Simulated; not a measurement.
The gradient vanishes at this geometry of H3Si (charge +1), reached from a start meant as [H3Si]+ (point group Cs).

```xyz
4

Si    -0.2521     0.2955     0.7055
H     -0.6039     1.4333    -0.2178
H      0.8312    -0.6839    -0.1754
H      0.0246    -1.0448    -0.3122
```
Charge +1, spin multiplicity 3.

Task: Is this stationary point a minimum or a saddle point for PBE/def2-TZVP, unrestricted as run? Give the evidence from the Hessian.

Result: Minimum. Vibrational wavenumbers (cm⁻¹): 651, 801, 957, 1422, 2052, 2491. At this level the state lies 62.2 kcal/mol above the end found at multiplicity 1. At this point <S²> = 2.00.
